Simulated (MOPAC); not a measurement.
# MNDO run of C4H6 (1,2-butadiene)

What is the vertical ionisation energy of C4H6 (1,2-butadiene) at MNDO? 

The calculation is run with MOPAC 23.2.5.

16 further runs of the same task are left out: 2 that didn't finish, 14 set aside as unsound or not needed.

### Step 1. The system as given

The species is C4H6 (10 atoms), meant as a singlet with charge 0. SMILES: `C=C=CC`. The shape was relaxed beforehand at MNDO.

Bond lengths: C1–C2 1.305 Å, C2–C3 1.311 Å, C3–C4 1.498 Å, C1–H5 1.090 Å, C1–H6 1.090 Å, C3–H7 1.097 Å, C4–H8 1.110 Å, C4–H9 1.109 Å, C4–H10 1.111 Å. Some angles: C1–C2–C3 179.1°, C2–C3–C4 126.0°, C2–C1–H5 122.9°, C2–C1–H6 122.9°, C2–C3–H7 119.2°, C4–C3–H7 114.8°, C3–C4–H8 110.3°, C3–C4–H9 112.8°, C3–C4–H10 110.3°, H5–C1–H6 114.3°.

### Step 2. The harmonic vibrations at MNDO

input.mop

```
MNDO FORCE THERMO(298,398,100) THREADS=1 AUX(PRECISION=6)
C4H6 frequencies

C     -1.033216 1     1.652537 1    -0.821793 1
C     -0.232337 1     0.659007 1    -0.546798 1
C      0.582701 1    -0.334645 1    -0.288741 1
C      0.523591 1    -1.233829 1     0.907351 1
H     -1.947988 1     1.531865 1    -1.402723 1
H     -0.845153 1     2.673812 1    -0.489267 1
H      1.394990 1    -0.557758 1    -0.991501 1
H      0.391298 1    -2.289594 1     0.589633 1
H     -0.309559 1    -0.981182 1     1.593713 1
H      1.469528 1    -1.168829 1     1.485448 1
```

On the command line:

```
mopac input.mop
```

input.out:

```text
MOPAC v23.2.5
MNDO CALCULATION RESULTS
[...]
           Empirical Formula: C4 H6  =    10 atoms
      MOLECULAR POINT GROUP   :   Cs
[...]
 DIPOLE           X         Y         Z       TOTAL
 POINT-CHG.     0.010    -0.090     0.000     0.090
 HYBRID        -0.023     0.082    -0.000     0.085
 SUM           -0.013    -0.008     0.000     0.016
          GRADIENT NORM =   0.12586
[...]
          ZERO POINT ENERGY      55.600 KCAL/MOL
[...]
 FREQUENCY            49.72         C  4 -- H  8         +30.7% (999.0%)      0.8%
[...]
 FREQUENCY           232.48         C  3 -- C  4         +25.2% (290.3%)      0.0%
[...]
 FREQUENCY          3338.67         C  4 -- H  9         +38.4% ( 60.2%)     97.3%
[...]
 FREQUENCY          3358.31         C  3 -- H  7         +94.7% ( 98.0%)    100.0%
[...]
 FREQUENCY          3381.13         C  1 -- H  6         +49.5% ( 72.2%)     97.9%
[...]
 FREQUENCY          3418.10         C  1 -- H  5         +49.5% ( 69.7%)     95.9%
[...]
   TEMP. (K)   PARTITION FUNCTION   H.O.F.    ENTHALPY  HEAT CAPACITY ENTROPY
                                   KCAL/MOL   CAL/MOLE    CAL/K/MOL  CAL/K/MOL
 298.00  VIB.     0.1011D+02                  1435.7896    10.1306     9.4160
         ROT.     0.3630D+05                   888.2803     2.9808    23.8457
         INT.     0.3671D+06                  2324.0699    13.1114    33.2617
         TRA.     0.3846D+27                  1480.4672     4.9680    37.8841
         TOT.                       33.491    3804.5371    18.0794    71.1457
 298.00  VIB.     0.1011D+02                  1435.7896    10.1306     9.4160
         ROT.     0.3630D+05                   888.2803     2.9808    23.8457
[...]
           FORCE CONSTANT IN CARTESIAN COORDINATES (Millidynes/A)
    ATOM   CHEMICAL       X               Y               Z
   NUMBER   SYMBOL  FORCE CONSTANT  FORCE CONSTANT  FORCE CONSTANT
      1       C       15.752022        2.187583        9.294146
      2       C       23.821922        1.999137        1.909371
      3       C       15.796135        9.426419        2.607228
      4       C        9.125466        9.479662        8.695595
      5       H        2.514687        0.346916        4.684208
      6       H        2.514455        0.346914        4.684444
      7       H        2.154443        5.013793        0.363510
      8       H        2.547825        0.767892        4.148131
      9       H        2.144860        4.725250        0.693566
     10       H        2.548052        0.767982        4.147815
[...]
 * JOB ENDED NORMALLY *
[...]
```

Run time: 0.12 s. Hardware: 1 thread of Arm Neoverse N1, shared host.

### Step 3. The doublet cation: a single-point energy at MNDO

run.mop

```
MNDO DISP 1SCF DOUBLET CHARGE=1 AUX(PRECISION=6) THREADS=1
C4H6 charge 1

C     -1.033216 1     1.652537 1    -0.821793 1
C     -0.232337 1     0.659007 1    -0.546798 1
C      0.582701 1    -0.334645 1    -0.288741 1
C      0.523591 1    -1.233829 1     0.907351 1
H     -1.947988 1     1.531865 1    -1.402723 1
H     -0.845153 1     2.673812 1    -0.489267 1
H      1.394990 1    -0.557758 1    -0.991501 1
H      0.391298 1    -2.289594 1     0.589633 1
H     -0.309559 1    -0.981182 1     1.593713 1
H      1.469528 1    -1.168829 1     1.485448 1
```

On the command line:

```
mopac run.mop
```

run.out:

```text
MOPAC v23.2.5
MNDO CALCULATION RESULTS
[...]
           Empirical Formula: C4 H6  =    10 atoms
      MOLECULAR POINT GROUP   :   Cs
[...]
     SCF FIELD WAS ACHIEVED
[...]
                              SUM =        248.94546 KCAL/MOL = FINAL HEAT OF FORMATION
          TOTAL ENERGY            =       -585.84289 EV
          ELECTRONIC ENERGY       =      -1862.42072 EV
          CORE-CORE REPULSION     =       1276.57783 EV
          COSMO AREA              =        107.41 SQUARE ANGSTROMS
          COSMO VOLUME            =         88.93 CUBIC ANGSTROMS
          IONIZATION POTENTIAL    =         16.557887 EV
          ALPHA SOMO LUMO (EV)    =        -16.731 -6.595
          BETA  SOMO LUMO (EV)    =        -16.558 -8.839
          NO. OF ALPHA ELECTRONS  =         11
          NO. OF BETA  ELECTRONS  =         10
          MOLECULAR WEIGHT        =         54.0914         POINT GROUP:  Cs
[...]
                             CARTESIAN COORDINATES
   1    C       -1.033216000     1.652537000    -0.821793000
   2    C       -0.232337000     0.659007000    -0.546798000
   3    C        0.582701000    -0.334645000    -0.288741000
   4    C        0.523591000    -1.233829000     0.907351000
   5    H       -1.947988000     1.531865000    -1.402723000
   6    H       -0.845153000     2.673812000    -0.489267000
   7    H        1.394990000    -0.557758000    -0.991501000
   8    H        0.391298000    -2.289594000     0.589633000
   9    H       -0.309559000    -0.981182000     1.593713000
  10    H        1.469528000    -1.168829000     1.485448000
           Empirical Formula: C4 H6  =    10 atoms
[...]
              NET ATOMIC CHARGES AND DIPOLE CONTRIBUTIONS
  ATOM NO.   TYPE          CHARGE      No. of ELECS.   s-Pop       p-Pop
    1          C           0.094285        3.9057     1.22419     2.68152
    2          C          -0.007911        4.0079     1.23482     2.77309
    3          C           0.281897        3.7181     1.23107     2.48703
    4          C          -0.030982        4.0310     1.22156     2.80943
    5          H           0.155307        0.8447     0.84469
    6          H           0.155323        0.8447     0.84468
    7          H           0.115669        0.8843     0.88433
    8          H           0.091188        0.9088     0.90881
    9          H           0.053938        0.9461     0.94606
   10          H           0.091285        0.9087     0.90871
 DIPOLE           X         Y         Z       TOTAL
 POINT-CHG.    -0.165     0.790    -0.788     1.128
 HYBRID         0.034     0.083    -0.144     0.169
 SUM           -0.131     0.873    -0.932     1.283
[...]
                    (S**2)  =    0.791319
[...]
 * JOB ENDED NORMALLY *
[...]
```

It took 0.04 s on 1 thread of Arm Neoverse N1, shared host.

### Step 4. What came out

Level: MNDO.

```
                                          quantity           value
                    run 2, MNDO: heat of formation   33.5 kcal/mol
           run 2, MNDO: lowest harmonic wavenumber         50 cm⁻¹
          run 2, MNDO: highest harmonic wavenumber       3418 cm⁻¹
                    run 2, MNDO: zero-point energy    232.6 kJ/mol
                      doublet cation: total energy    -21.52933 Eh
        doublet cation: HOMO energy (over α and β)       -16.56 eV
        doublet cation: LUMO energy (over α and β)        -8.84 eV
                 doublet cation: heat of formation  248.9 kcal/mol
                              doublet cation: ⟨S²⟩           0.791
vertical ionisation energy (to the doublet cation)        9.343 eV
```

**Reading.** Removing an electron at fixed nuclei costs 9.34 eV (901 kJ/mol). All 24 modes (run 2, MNDO) are real, so the shape is a minimum at this level.
